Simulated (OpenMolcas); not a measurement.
# triplet [NO2]+, step by step, part 2 of 2

OpenMolcas 26.06. The steps go on from the part before.

## 5. The energy at SC-NEVPT2(2,2)/STO-3G (run 4)

step4.inp reads:

```
* NO2 NEVPT2

&GATEWAY
 BasLib=$CurrDir
 Coord
 3
 angstrom
 O       -0.563200       0.911190      -0.206000
 N       -0.000010      -0.000010       0.000000
 O        0.563210      -0.911180       0.206000
 Basis=STO-3G
 Group=NoSym

&SEWARD

&RASSCF
 FileOrb=$CurrDir/step2.RasOrb
 Spin=3
 Nactel=2 0 0
 Inactive=10
 Ras2=2
 OrbListing=Nothing

&CASPT2
 SC-NEVPT2
 Frozen=3
```

The basis set STO-3G is read from a file made from the Basis Set Exchange's data (not shown).

Run with:

```console
$ export MOLCAS_MEM=1860
$ pymolcas step4.inp > step4.log
```

Log:

```text
--- Start Module: gateway ---

                                              &GATEWAY

                       available to each process: 1.9 GB of memory, 1 thread

 Basis Set     1 Label: O.STO-3G
 Basis set is read from library:.
 basistype.tbl is not found

 Basis Set     2 Label: N.STO-3G
 Basis set is read from library:.
 basistype.tbl is not found

 Basis Set     3 Label: O.STO-3G
 Basis set is read from library:.
 basistype.tbl is not found

++    Symmetry information:
      ---------------------

                    Character Table for C1

                             E
                    a        1  x, y, xy, Rz, z, xz, Ry, yz, Rx, I
--

++    Basis set information:
      ----------------------

      Basis set label: O.STO-3G.........

      Electronic valence basis set:
      ------------------
      Associated Effective Charge   8.000000 au
      Associated Actual Charge      8.000000 au
      Nuclear Model: Point charge

      Shell  nPrim  nBasis  Cartesian Spherical Contaminant
         s       6       2        X
         p       3       1        X

      Basis set label: N.STO-3G.........

      Electronic valence basis set:
      ------------------
      Associated Effective Charge   7.000000 au
      Associated Actual Charge      7.000000 au
      Nuclear Model: Point charge

      Shell  nPrim  nBasis  Cartesian Spherical Contaminant
         s       6       2        X
         p       3       1        X

      Basis set label: O.STO-3G.........

      Electronic valence basis set:
      ------------------
      Associated Effective Charge   8.000000 au
      Associated Actual Charge      8.000000 au
      Nuclear Model: Point charge

      Shell  nPrim  nBasis  Cartesian Spherical Contaminant
         s       6       2        X
         p       3       1        X
--

++    Molecular structure info:
      -------------------------

                    ************************************************
                    **** Cartesian Coordinates / bohr, angstrom ****
                    ************************************************

     Center  Label                x              y              z                     x              y              z
        1      O1              -1.064294       1.721900      -0.389284             -0.563200       0.911190      -0.206000
        2      N2              -0.000019      -0.000019       0.000000             -0.000010      -0.000010       0.000000
        3      O3               1.064313      -1.721881       0.389284              0.563210      -0.911180       0.206000

                    ***************************************
                    *    InterNuclear Distances / bohr    *
                    ***************************************

               1 O1            2 N2            3 O3
    1 O1       0.000000
    2 N2       2.061365        0.000000
    3 O3       4.122712        2.061347        0.000000

                    *******************************************
                    *    InterNuclear Distances / angstrom    *
                    *******************************************

               1 O1            2 N2            3 O3
    1 O1       0.000000
    2 N2       1.090827        0.000000
    3 O3       2.181645        1.090818        0.000000

                    **************************************
                    *    Valence Bond Angles / degree    *
                    **************************************
                          Atom centers                 Phi
                      1 O1       2 N2       3 O3       180.00
--

            Nuclear Potential Energy             69.85692935 au

--- Stop Module: gateway /rc=_RC_ALL_IS_WELL_ ---

--- Start Module: seward ---

                                              &SEWARD

                       available to each process: 1.9 GB of memory, 1 thread

               SEWARD will generate:
                  Multipole Moment integrals up to order  2
                  Kinetic Energy integrals
                  Nuclear Attraction integrals (point charge)
                  One-Electron Hamiltonian integrals
                  Velocity integrals
                  Orbital angular momentum around (  0.0000   0.0000   0.0000 )
                  Velocity quadrupole around (  0.0000   0.0000   0.0000 )
                  Two-Electron Repulsion integrals

                   Integrals are discarded if absolute value <: 1.00E-14
                   Integral cutoff threshold is set to       <: 1.00E-16

            Nuclear Potential Energy             69.85692935 au

      Basis set specifications :
      Symmetry species         a
      Basis functions           15

--- Stop Module: seward /rc=_RC_ALL_IS_WELL_ ---

--- Start Module: rasscf ---

                                              &RASSCF

                       available to each process: 1.9 GB of memory, 1 thread

      Header of the ONEINT file:
      --------------------------

      OrdInt status: non-squared

      Cartesian coordinates in angstrom:
      -----------------------------------------------------
      No.  Label        X            Y            Z
      -----------------------------------------------------
       1   O1        -0.56320000   0.91119000  -0.20600000
       2   N2        -0.00001000  -0.00001000   0.00000000
       3   O3         0.56321000  -0.91118000   0.20600000
      -----------------------------------------------------
      Nuclear repulsion energy =   69.85692935

++    Wave function specifications:
      -----------------------------

      Number of closed shell electrons          20
      Number of electrons in active shells       2
      Max number of holes in RAS1 space          0
      Max nr of electrons in RAS3 space          0
      Number of inactive orbitals               10
      Number of active orbitals                  2
      Number of secondary orbitals               3
      Spin quantum number                      1.0
      State symmetry                             1
--

++    Orbital specifications:
      -----------------------

      Symmetry species                           1
                                                 a
      Frozen orbitals                            0
      Inactive orbitals                         10
      Active orbitals                            2
      RAS1 orbitals                              0
      RAS2 orbitals                              2
      RAS3 orbitals                              0
      Secondary orbitals                         3
      Deleted orbitals                           0
      Number of basis functions                 15
--

++    CI expansion specifications:
      ----------------------------

      Number of CSFs                             1
      Number of determinants                     1
      Number of root(s) required                 1
      Root chosen for geometry opt.              1
      CI root used                               1

      highest root included in the CI            1
      max. size of the explicit Hamiltonian      1
--

++    Optimization specifications:
      ----------------------------

      RASSCF algorithm: Conventional
      Maximum number of macro iterations       200
      Maximum number of SX iterations          100
      Threshold for RASSCF energy            1.000E-08
      Threshold for max MO rotation          1.000E-01
      Threshold for max BLB element          1.000E-04
      Level shift parameter                  5.000E-01
      Make Quasi-Newton update
--

      The MO-coefficients are taken from the file:
      step2.RasOrb
      Title: RASSCF average (pseudo-natural) orbitals

      Total molecular charge    1.00

      ************************************************************************************************************************
      *                                            Wave function control section                                             *
      ************************************************************************************************************************

                                         RASSCF iterations: Energy and convergence statistics
                                         ----------------------------------------------------

          iter iter root      energy       change     param      element    value   shift minimum  type update hh:mm:ss
 Nr of preliminary CI iterations:   1
        1   1    3    1  -200.77255467    0.00E+00   2.67E-06    6  14 1 -4.26E-06   0.30   0.00    SX    NO    0:00:00
        2   1    3    1  -200.77255467   -4.44E-11   2.16E-06    6  14 1 -1.99E-06   0.30   0.00    SX    NO    0:00:00
        3   1    2    1  -200.77255467   -1.97E-11   1.73E-06    6  14 1 -9.49E-07   0.30   0.00    SX    NO    0:00:00
        4   1    2    1  -200.77255467   -1.05E-11   1.39E-06   11  13 1 -6.87E-07   0.30   0.00    SX    NO    0:00:00
      Convergence after  4 iterations
        5   1    2    1  -200.77255467   -5.83E-12   1.39E-06   11  13 1 -5.51E-07   0.30   0.00    SX    NO    0:00:00

      ************************************************************************************************************************
                                                      Wave function printout:
                       occupation of active orbitals, and spin coupling of open shells (u,d: Spin up or down)
      ************************************************************************************************************************

      Note: transformation to natural orbitals
      has been made, which may change the order of the CSFs.

      printout of CI-coefficients larger than  0.05 for root  1
      energy=    -200.772555
      conf/sym  11     Coeff  Weight
             1  uu   1.00000 1.00000

      Natural orbitals and occupation numbers for root  1
      sym 1:   1.000000   1.000000

      ************************************************************************************************************************
      *                                                    Final results                                                     *
      ************************************************************************************************************************

++    Final optimization conditions:
      ------------------------------

      Average CI energy                            -200.77255467
      RASSCF energy for state  1                   -200.77255467
      Super-CI energy                                -0.00000000
      RASSCF energy change                           -0.00000000
      Max change in MO coefficients               1.223E-06
      Max non-diagonal density matrix element     1.386E-06
      Maximum BLB matrix element                 -5.513E-07
      (orbital pair  11,  13 in symmetry   1)
      Norm of electronic gradient            1.248E-06
--

      Final state energy(ies):
      ------------------------

::    RASSCF root number  1 Total energy:   -200.77255467
      Von Neumann Entropy (Root   1) =  1.00000

      Mulliken population analysis for root number:  1
      -----------------------------------------------

++    Molecular charges:
      ------------------

      Mulliken charges per centre
      ---------------------------

                O1      N2      O3
      Total    7.6751  6.6498  7.6751

      N-E      0.3249  0.3502  0.3249

      Total electronic charge=   22.000000

      Total            charge=    1.000000
--

      Expectation values of various properties for root number:  1
      -----------------------------------------------------------

++    Molecular properties:
      ---------------------

      Charge (e):
                      =    1.0000
      Dipole Moment (debye):
      Origin of the operator (angstrom)=    0.0000    0.0000    0.0000
                   X= -2.2429E-05               Y= -6.3363E-06               Z= -1.0586E-05           Total=  2.5598E-05
      Center of Charge (angstrom)
                     X=   -0.00000424               Y=   -0.00000089               Z=   -0.00000220
      Quadrupole Moment (debye*angstrom):
      Origin of the operator (angstrom)=    0.0000    0.0000    0.0000
                  XX= -1.2036E+01              XY= -4.3059E-01              XZ=  1.1362E-01              YY= -1.1600E+01
                  YZ= -1.6086E-01              ZZ= -1.2320E+01
      In traceless form (debye*angstrom)
                  XX= -7.5862E-02              XY= -6.4588E-01              XZ=  1.7042E-01              YY=  5.7765E-01
                  YZ= -2.4129E-01              ZZ= -5.0179E-01
--

      Mulliken spin population analysis for root number:  1
      ---------------------------------------------------

++    Molecular charges:
      ------------------

      Mulliken spin population per centre
      ---------------------------

                O1      N2      O3
      Total    0.8607  0.2786  0.8607

      Total electronic spin=    2.000000
--

      Average orbitals are written to the RASORB file
      Natural orbitals for root   1 are written to the RASORB.1 file
      Spin density orbitals for root   1 are written to the SPDORB.1 file

--- Stop Module: rasscf /rc=_RC_ALL_IS_WELL_ ---

--- Start Module: caspt2 ---

                                              &CASPT2

                       available to each process: 1.9 GB of memory, 1 thread

 ###############################################################################
 ###    WARNING: User changed nr of frozen orbitals.                         ###
 ###############################################################################

++    Wave function specifications:
      -----------------------------

      Number of closed shell electrons          14
      Number of electrons in active shells       2
      Max number of holes in RAS1 space          0
      Max number of electrons in RAS3 space      0
      Number of inactive orbitals                7
      Number of active orbitals                  2
      Number of secondary orbitals               3
      Spin quantum number                      1.0
      State symmetry                             1
      Number of CSFs                             1
      Number of CASSCF root(s) available         1
      NEVPT2 state passed to geometry opt.       1
      A file JOBMIX will be created
      This is a high spin open shell RHF reference function
--

++    Orbital specifications:
      -----------------------

      Symmetry species                           1
                                                 a
      Frozen orbitals                            3
      Inactive orbitals                          7
      Active orbitals                            2
      Secondary orbitals                         3
      Deleted orbitals                           0
      Number of basis functions                 15
--

++    NEVPT2 specifications:
      ----------------------

      Type of calculation                        SS-NEVPT2
      Internal contraction for energies          partially and strongly contracted
                                                 (PC-NEVPT2 and SC-NEVPT2)
      Denominator threshold for SC-NEVPT2        1.00E-09
      Fock operator                              state-specific
      0th-order Hamiltonian                      DYALL
      IPEA shift                                 0.00
      Real shift                                 0.00
      Imaginary shift                            0.00
      The input orbitals will be transformed to quasi-canonical
--

--------------------------------------------------------------------------------
 Estimated memory requirements:
  POLY3 :                   250042
  RHS:                      250660
  SIGMA :                   250672
  PRPCTL:                        0
 Available workspace:    232491961

++ NEVPT2 computation for group   1

********************************************************************************
 Multi-State initialization phase begins for group   1
--------------------------------------------------------------------------------
********************************************************************************
 Compute H0 matrices for state    1
--------------------------------------------------------------------------------
--------------------------------------------------------------------------------
 H0 matrices have been computed.

********************************************************************************
  NEVPT2 EQUATION SOLUTION
--------------------------------------------------------------------------------
 ###############################################################################
 ###    Location: AixRd                                                      ###
 ###    File: LUCIEX                                                         ###
 ###    Premature abort while reading buffer from disk                       ###
 ###    End of file reached                                                  ###
 ###############################################################################

--- Stop Module: caspt2 /rc=-6 ---

.########################.
.# Non-zero return code #.
.########################.

    Timing: Wall=1.49 User=1.11 System=0.37
```

Wall time 1.7 s (1 thread of Arm Neoverse V1, shared host); peak memory 0.37 GiB.

The job broke off with an error.

## 6. The energy at MRCI(2,2)/STO-3G (run 5)

step5.input reads:

```
* NO2 MRCI
>>> EXPORT MOLCAS_PRINT=2

&GATEWAY
  BasLib = $CurrDir
  Coord
  3
  angstrom
  O       -0.563200       0.911190      -0.206000
  N       -0.000010      -0.000010       0.000000
  O        0.563210      -0.911180       0.206000
  Basis = STO-3G
  Group = NoSym

&SEWARD

&RASSCF
  FileOrb = $CurrDir/step2.RasOrb
  Spin = 3
  Nactel = 2 0 0
  Inactive = 10
  Ras2 = 2
  OrbListing = Nothing

&MOTRA
  LumOrb
  Frozen = 3

&GUGA
  Electrons = 16
  Spin = 3
  Inactive = 7
  Active = 2
  CIAll = 1

&MRCI
  SDCI
```

The basis set STO-3G is read from a file made from the Basis Set Exchange's data (not shown).

Run with:

```console
$ export MOLCAS_MEM=1860
$ pymolcas step5.input > step5.log
```

Log, shortened:

```text
--- Start Module: gateway ---
[...]
--- Stop Module: gateway /rc=_RC_ALL_IS_WELL_ ---
[...]
      Basis functions           15
[...]
      Number of active orbitals                  2
[...]
      Spin quantum number                      1.0
[...]
      Active orbitals                            2
[...]
      Number of CSFs                             1
[...]
      Number of root(s) required                 1
[...]
      Convergence after  4 iterations
[...]
      printout of CI-coefficients larger than  0.05 for root  1
      energy=    -200.772555
      conf/sym  11     Coeff  Weight
             1  uu   1.00000 1.00000
      Natural orbitals and occupation numbers for root  1
      sym 1:   1.000000   1.000000
      ************************************************************************************************************************
      *                                                    Final results                                                     *
[...]
::    RASSCF root number  1 Total energy:   -200.77255467
[...]
      Dipole Moment (debye):
      Origin of the operator (angstrom)=    0.0000    0.0000    0.0000
                   X= -2.2429E-05               Y= -6.3363E-06               Z= -1.0586E-05           Total=  2.5598E-05
      Center of Charge (angstrom)
[...]
      *** WARNING: Default frozen orbitals is overwritten by user input.
      *** Default values:   3
[...]
--- Start Module: guga ---
[...]
--- Stop Module: guga /rc=_RC_ALL_IS_WELL_ ---
--- Start Module: mrci ---
[...]
       (But an ACPF correction will be computed)
       USE THE DEFAULT ACPF G-VALUE GFAC=  0.12500000000000000
[...]
                      CI ENERGY:  -200.91976338
[...]
                ACPF CORRECTION:    -0.01454484
[...]
      Total electronic charge=   22.000000
      Total            charge=    1.000000
[...]
     ACPF CORRECTION:     -0.01454484
[...]
  CI State   1     Total energy:   -200.91976338     QDav:     -0.01686066     QACPF:     -0.01454484
[...]
--- Stop Module: mrci /rc=_RC_ALL_IS_WELL_ ---
[...]
```

It took 1.9 s on 1 thread of Arm Neoverse V1, shared host; peak memory 0.37 GiB.

## 7. Summary of results

This closing draws on all 2 parts.

```
                                             quantity                value
                      run 1, UHF/STO-3G: total energy        -200.77444 Eh
run 1, UHF/STO-3G: HOMO energy (highest over α and β)            -19.63 eV
 run 1, UHF/STO-3G: LUMO energy (lowest over α and β)             -8.52 eV
                              run 1, UHF/STO-3G: ⟨S²⟩                2.005
              run 2, CASSCF(2,2)/STO-3G: total energy        -200.77255 Eh
              run 3, CASPT2(2,2)/STO-3G: total energy        -200.90140 Eh
                run 5, MRCI(2,2)/STO-3G: total energy        -200.91976 Eh
                         run 4, SC-NEVPT2(2,2)/STO-3G  no result (crashed)
```

In words: 1 of the 5 runs did not end normally.
